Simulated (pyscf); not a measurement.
Hydrogen abstraction: H₃C–O–O• + H₂O -> H₃C–O–OH + OH•

Gas phase, doublet surface, charge 0. Bonds broken: O7–H8. Bonds formed: O3–H8. Single points on ωB97X-D3(BJ)/def2-SVP structures (PySCF, gas phase).

Transition state (Å):

```xyz
9

C      0.8161    -1.0561    -0.3819
O      1.1964    -0.0754     0.5642
O      1.0017    -0.5937     1.8431
H     -0.2630    -1.2790    -0.3020
H      1.4012    -1.9808    -0.2487
H      1.0302    -0.6141    -1.3658
O     -1.1743     0.2731     2.0543
H     -0.0184    -0.5512     1.9629
H     -0.8206     1.0806     1.6349
```

One imaginary mode, 773i cm⁻¹; descent along it reached the two sides named, in the forms told below.

```
bond   change  reactant side (Å)  saddle  product side
-----  ------  -----------------  ------  ------------
O7–H8  breaks              0.970   1.423         2.006
O3–H8   forms              2.069   1.028         0.978
```

Electronic energies relative to the separated reactants (kcal/mol):

```json
[
 {"level": "ωB97X-D3(BJ)/def2-TZVP", "barrier": "33.8", "reaction energy": "+35.4"},
 {"level": "PBE/def2-TZVP", "barrier": "23.0", "reaction energy": "+39.4"},
 {"level": "r²SCAN/def2-TZVP", "barrier": "24.8", "reaction energy": "+35.4"},
 {"level": "B3LYP-D3(BJ)/def2-TZVP", "barrier": "28.1", "reaction energy": "+35.0"},
 {"level": "PBE0-D3(BJ)/def2-TZVP", "barrier": "29.9", "reaction energy": "+35.4"},
 {"level": "M06-2X/def2-TZVP", "barrier": "33.0", "reaction energy": "+33.6"},
 {"level": "ωB97M-D3(BJ)/def2-TZVP", "barrier": "32.8", "reaction energy": "+34.2"},
 {"level": "HF/def2-TZVP", "barrier": "36.0", "reaction energy": "+23.9"}
]
```

With ωB97M-D3(BJ)/def2-TZVP energies and thermal terms (ideal gas, 1 atm, RRHO with modes under 100 cm⁻¹ raised to 100, one conformer, R ln 2 for the two mirror forms of H₃C–O–OH, but not for those of the saddle, which is chiral too), in kcal/mol:

```
T (K)   ΔH‡   ΔG‡     ΔH     ΔG
-----  ----  ----  -----  -----
298    30.9  40.6  +33.5  +33.6
600    31.3  50.4  +33.9  +33.7
900    32.0  59.8  +34.3  +33.5
1200   32.8  68.9  +34.6  +33.2
```

On the reactant side the descent ends in a complex, 4.8 kcal/mol under the separated species and 38.6 kcal/mol under the saddle at ωB97X-D3(BJ)/def2-TZVP. On the product side the descent ends in a complex, 6.4 kcal/mol under the separated species and 4.8 kcal/mol under the saddle at ωB97X-D3(BJ)/def2-TZVP. At ωB97X-D3(BJ), B3LYP-D3(BJ), PBE0-D3(BJ), M06-2X, ωB97M-D3(BJ) the saddle lies under the separated products, which points to a path from their complex (located at ωB97X-D3(BJ) alone), and parting the products costs more than the saddle. At PBE, r²SCAN this geometry lies under the product side: in single points on another level's saddle the reverse barrier vanishes, and the forward threshold there is about the reaction energy. H₃C–O–O• lies 49.2 kcal/mol over its isomer HO–CH•–OH, and others may lie lower still (electronic energy, ωB97M-D3(BJ)). H₃C–O–OH lies 63.6 kcal/mol over its isomer HO–CH₂–OH, and others may lie lower still (electronic energy, ωB97M-D3(BJ)). One saddle was located; it need not be the lowest between these sides. The angle at the transferred H is 147°. Left out: orbital degeneracy and the spin-orbit lowering of OH.
